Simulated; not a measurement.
Species: C2H3, charge 1, singlet. C2H3+ (parent SMILES [CH]=C, singlet).
B3LYP-D3(BJ)/def2-TZVP geometry from the program, of the open (classical) vinyl cation; the hydrogen-bridged isomer, which is the ground-state structure, was not run here:
```xyz
5

C      0.6664    -0.0823     0.0295
C     -0.5746     0.0710    -0.0254
H      1.7385    -0.2147     0.0769
H     -1.0222     1.0180    -0.3653
H     -1.2665    -0.7354     0.2640
```
Charge +1, spin multiplicity 1.

Total energies in cc-pVTZ, 10 correlated electrons, 2 frozen orbitals. Radicals and triplets start from unrestricted determinants; spin-orbit coupling is neglected. Correlated methods leave the cores frozen. No relativity. The T1 diagnostic of C2H3+ (parent SMILES [CH]=C, singlet) reaches 0.026 in the sets run. The spin of C2H3+ (parent SMILES [CH]=C, singlet) was assumed, and the state is the lowest solution found for it.

```json
[
 {"method": "HF", "program": "unnamed code", "energy (Eh)": "-77.11550", "minus CCSDT(Q) (mEh)": "320.95"},
 {"method": "MP2", "program": "unnamed code", "energy (Eh)": "-77.39460", "minus CCSDT(Q) (mEh)": "41.85"},
 {"method": "CCSD", "program": "unnamed code", "energy (Eh)": "-77.42150", "minus CCSDT(Q) (mEh)": "14.95"},
 {"method": "CCSD(T)", "program": "unnamed code", "energy (Eh)": "-77.43492", "minus CCSDT(Q) (mEh)": "1.53"},
 {"method": "CCSDT(Q)", "program": "unnamed code", "energy (Eh)": "-77.43645", "minus CCSDT(Q) (mEh)": "0.00"}
]
```

Rough core times of the program's runs on a shared machine: CCSD(T) under 20 s, CCSDT(Q) 5 min.
